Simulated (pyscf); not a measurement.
# Concerted two-bond exchange: H₂C=O + H₂ → :HC–OH [singlet] + H₂

Gas phase, singlet surface, charge 0. Bonds broken: C1–H3, H5–H6. Bonds formed: O2–H5, H3–H6. Single points on ωB97X-D3(BJ)/def2-SVP structures (PySCF, gas phase).

Transition state (Å):

```xyz
6

C      0.1564    -0.1196     0.2070
O      1.1185     0.0213    -0.5697
H      0.9907    -0.9391     1.1432
H     -0.7585     0.3898    -0.1540
H      1.8911    -0.5752     0.0196
H      1.9333    -1.1836     1.0362
```

One imaginary mode, 1647i cm⁻¹; descent along it reached the two sides named.

```
bond   change  reactant side (Å)  saddle  product side
-----  ------  -----------------  ------  ------------
C1–H3  breaks              1.118   1.498         2.548
H5–H6  breaks              0.762   1.186         2.006
O2–H5   forms              2.433   1.140         0.976
H3–H6   forms                3.0   0.980         0.766
```

Electronic energies relative to the separated reactants (kcal/mol):

```csv
level,barrier,reaction energy,reverse barrier
ωB97X-D3(BJ)/def2-TZVP,66.7,+52.0,14.8
PBE/def2-TZVP,58.6,+54.4,4.2
r²SCAN/def2-TZVP,61.5,+54.4,7.1
B3LYP-D3(BJ)/def2-TZVP,65.0,+53.2,11.7
PBE0-D3(BJ)/def2-TZVP,61.9,+53.5,8.4
M06-2X/def2-TZVP,67.7,+51.4,16.3
ωB97M-D3(BJ)/def2-TZVP,64.9,+50.7,14.2
HF/def2-TZVP,83.2,+48.4,34.8
```

With ωB97M-D3(BJ)/def2-TZVP energies and thermal terms (ideal gas, 1 atm, RRHO with modes under 100 cm⁻¹ raised to 100, one conformer, R ln 2 for chiral ones without a mode under 150 cm⁻¹), in kcal/mol:

| T (K) | ΔH‡ | ΔG‡ | ΔH | ΔG |
|---|---|---|---|---|
| 298 | 65.1 | 73.2 | +50.9 | +50.4 |
| 600 | 63.9 | 82.1 | +51.0 | +49.9 |
| 900 | 63.7 | 91.2 | +51.1 | +49.4 |
| 1200 | 63.9 | 100.4 | +51.2 | +48.8 |

This is the saddle that the search found; another between the same sides may lie lower.
